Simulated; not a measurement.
Reactions of C₂H₄FNO (`O=CNCF`).

Gas-phase electronic energies from the program, PBE0-D4/def2-TZVP geometries. CCSD(T)/CBS is the MP2 limit (def2-TZVPP, def2-QZVPP) plus CCSD(T) − MP2 in def2-TZVPP, frozen cores. This one scheme is used for every species, atoms too. Functionals use def2-TZVPP. No spin–orbit coupling; open shells (•) take unrestricted orbitals. Spin–orbit coupling would lower the free atoms: a little for C, F, O. Each species was taken in one conformer, which may not be the lowest.

```csv
reaction,ωB97X-V (kcal/mol),CCSD/CBS(def2) (kcal/mol),LDA (SPW92) (kcal/mol),HF/CBS(def2) (kcal/mol)
`O=CNCF` → 2 C• + F• + 4 H• + N• + O•,872.7,849.8,1030.2,590.2
`O=CNCF` → `N/C(F)=C\O`,21.6,19.6,16.2,25.3
`O=CNCF` + `C#CO` → `C#COCF` + `NC=O`,5.2,5.6,6.1,3.4
`O=CNCF` → `N=COCF`,22.1,20.8,22.8,21.4
```

Task: Give the CCSD(T)/CBS values in the same order. (Best estimate.)

Result: Computed: 867.2, 19.4, 5.6, 20.6 kcal/mol.

Largest T1 diagnostic: 0.016, for `NC=O`.

Wall times of runs on species here (5 to 9 atoms): PBE0-D4/def2-TZVPP single point (6 runs), 0.3 to 3.3 s each; PBE0-D4/def2-TZVP vibrational analysis (6 runs), 7 s to 2.5 min each. They ran on 2 to 4 threads of various AMD EPYC and Arm Neoverse processors. The hosts were shared, and the program was a development build.
